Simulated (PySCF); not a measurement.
Isomers of C3H6S. Method used: TDDFT CAM-B3LYP/aug-cc-pVTZ, vertical, gas phase, core orbitals frozen in the response in PySCF. Geometries: PBE0-D3(BJ)/def2-TZVP; one conformer of each isolated species. Triplets are in the Tamm–Dancoff approximation.

A. `CC(C)=S`
B. `C1CSC1`
C. `C[C@H]1CS1`

Lowest singlet levels (six at most, fewer where fewer were computed) with oscillator strengths:

1. 4.52 eV (f 0.000); 5.53 eV (f 0.017); 5.83 eV (f 0.011); 6.04 eV (f 0.029); 6.51 eV (f 0.000); 6.88 eV (f 0.006); T1 4.07 eV
2. 2.60 eV (f 0.000); 5.49 eV (f 0.055); 5.78 eV (f 0.257); 6.33 eV (f 0.017); 6.45 eV (f 0.020); 6.49 eV (f 0.000); T1 2.16 eV
3. 4.82 eV (f 0.000); 5.83 eV (f 0.029); 6.00 eV (f 0.020); 6.33 eV (f 0.021); 6.55 eV (f 0.003); 7.09 eV (f 0.020); T1 4.42 eV

Task: Match each spectrum to its molecule.

Result: 1 = B, 2 = A, 3 = C.
- A: S1 at 2.60 eV, HOMO→LUMO (97%); Löwdin shares by element: HOMO sulfur 67%, carbon 21% or more; LUMO carbon 49%, sulfur 41%; HOMO -7.65 and LUMO -0.79 eV.
- B: S1 at 4.52 eV, HOMO→LUMO+1 (53%), HOMO→LUMO+7 (39%); Löwdin shares by element: HOMO sulfur 62%, carbon 28% or more; LUMO hydrogen 66% or more (atoms not listed hold the other 34%); HOMO -7.66 and LUMO 0.25 eV; point group Cs, 2 of its 6 listed states under f = 0.0005.
- C: S1 at 4.82 eV, HOMO→LUMO+1 (33%), HOMO→LUMO+7 (31%), HOMO→LUMO+4 (11%); Löwdin shares by element: HOMO sulfur 66%, carbon 26% or more; LUMO hydrogen 69% or more (atoms not listed hold the other 31%); HOMO -7.87 and LUMO 0.25 eV.

Cost: 3 timed runs behind this (TDDFT CAM-B3LYP/aug-cc-pVTZ; inputs of 10 atoms) needed 27 to 32 s of wall time each, on one thread of Arm Neoverse V2 or Intel Xeon 6975P-C. The hosts were shared with other jobs, which can slow a run.
